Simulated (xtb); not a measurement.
C4H7, charge -1, triplet, geometry from GFN2-xTB of the parent state (a higher spin typed on purpose: for a closed-shell molecule this is an excited state); GFN2-xTB (xtb).

Here is a job for xtb.
```
$ xtb mol.xyz --gfn 2 --chrg -1 --uhf 2 --json

# file mol.xyz
11

C      0.00517132     1.09925244    -0.34269289
C     -0.00709196    -1.01871233    -0.00830742
C     -1.07652487     0.07011928     0.08516265
C      1.07848492     0.05524076     0.06995662
H      0.01625217     1.98354431     0.36244730
H     -0.01744288    -1.52642944    -0.97846478
H     -0.00686701    -1.79084704     0.77907723
H     -1.49140270     0.13217959     1.11834808
H     -1.94429847    -0.05926635    -0.58796451
H      1.50871792     0.11146630     1.09717884
H      1.93480455    -0.08604828    -0.61533597
```

Problem. Predict the main parts of the log of this xtb run.

Solution. 
```
   ID    Z sym.   atoms
    1    6 C      1-4
    2    1 H      5-11

           -------------------------------------------------
          |                Calculation Setup                |
           -------------------------------------------------

           -------------------------------------------------
          |                 G F N 2 - x T B                 |
           -------------------------------------------------

          ...................................................
          :                      SETUP                      :
          :.................................................:
          :  # basis functions                  23          :
          :  # atomic orbitals                  23          :
          :  # shells                           15          :
          :  # electrons                        24          :
          :  max. iterations                   250          :
          :  Hamiltonian                  GFN2-xTB          :
          :  restarted?                      false          :
          :  GBSA solvation                  false          :
          :  PC potential                    false          :
          :  electronic temp.          300.0000000     K    :
          :  accuracy                    1.0000000          :
          :  -> integral cutoff          0.2500000E+02      :
          :  -> integral neglect         0.1000000E-07      :
          :  -> SCF convergence          0.1000000E-05 Eh   :
          :  -> wf. convergence          0.1000000E-03 e    :
          :  Broyden damping             0.4000000          :
          :  net charge                         -1          :
          :  unpaired electrons                  2          :
          ...................................................

 iter      E             dE          RMSdq      gap      omega  full diag
   1    -11.9310834 -0.119311E+02  0.369E+00    0.32       0.0  T
   2    -11.9925464 -0.614630E-01  0.205E+00    0.02       1.0  T
   3    -11.9932597 -0.713306E-03  0.157E+00    0.15       1.0  T
   4    -11.9964679 -0.320820E-02  0.886E-01    0.02       1.0  T
   5    -11.9976809 -0.121301E-02  0.453E-01    0.10       1.0  T
   6    -11.9983767 -0.695795E-03  0.169E-01    0.07       1.0  T
   7    -11.9984426 -0.658574E-04  0.204E-02    0.06       1.5  T
   8    -11.9984435 -0.948609E-06  0.964E-03    0.06       3.1  T
   9    -11.9984436 -0.184757E-07  0.308E-03    0.06       9.8  T
[...]
         :: total energy             -11.846986275407 Eh    ::
[...]
     7   1 H        0.923    -0.107     5.817     3.772
     8   1 H        0.921    -0.093     5.321     3.608
     9   1 H        0.922    -0.079     4.875     3.453
    10   1 H        0.921    -0.093     5.321     3.608
    11   1 H        0.922    -0.079     4.875     3.453

 Mol. C6AA /au·bohr⁶  :       1271.769185
 Mol. C8AA /au·bohr⁸  :      26003.642158
 Mol. α(0) /au        :         54.283686

Wiberg/Mayer (AO) data.
largest (>0.10) Wiberg bond orders for each atom

 ---------------------------------------------------------------------------
     #   Z sym  total        # sym  WBO       # sym  WBO       # sym  WBO
 ---------------------------------------------------------------------------
     1   6 C    2.895 --     5 H    0.909     3 C    0.893     4 C    0.893
     2   6 C    3.843 --     6 H    0.973     4 C    0.930     3 C    0.930
                             7 H    0.906
     3   6 C    3.769 --     9 H    0.961     2 C    0.930     1 C    0.893
                             8 H    0.885
     4   6 C    3.769 --    11 H    0.961     2 C    0.930     1 C    0.893
                            10 H    0.885
     5   1 H    0.962 --     1 C    0.909
     6   1 H    0.992 --     2 C    0.973
     7   1 H    0.967 --     2 C    0.906
     8   1 H    0.959 --     3 C    0.885
     9   1 H    0.991 --     3 C    0.961
    10   1 H    0.959 --     4 C    0.885
    11   1 H    0.991 --     4 C    0.961
 ---------------------------------------------------------------------------

Topologies differ in total number of bonds
Writing topology from bond orders to xtbtopo.mol

molecular dipole:
                 x           y           z       tot (Debye)
 q only:       -0.002      -0.099      -0.234
   full:       -0.003      -0.393      -0.099       1.030
molecular quadrupole (traceless):
                xx          xy          yy          xz          yz          zz
 q only:       -1.178      -0.003      -1.495       0.027      -0.079       2.673
  q+dip:       -1.278       0.005      -1.903       0.041       1.391       3.181
   full:       -1.052       0.000      -2.032       0.036       1.008       3.084

           -------------------------------------------------
          | TOTAL ENERGY              -11.846986275407 Eh   |
          | GRADIENT NORM               0.198558566429 Eh/α |
          | HOMO-LUMO GAP               0.064757957475 eV   |
           -------------------------------------------------

normal termination of xtb
```
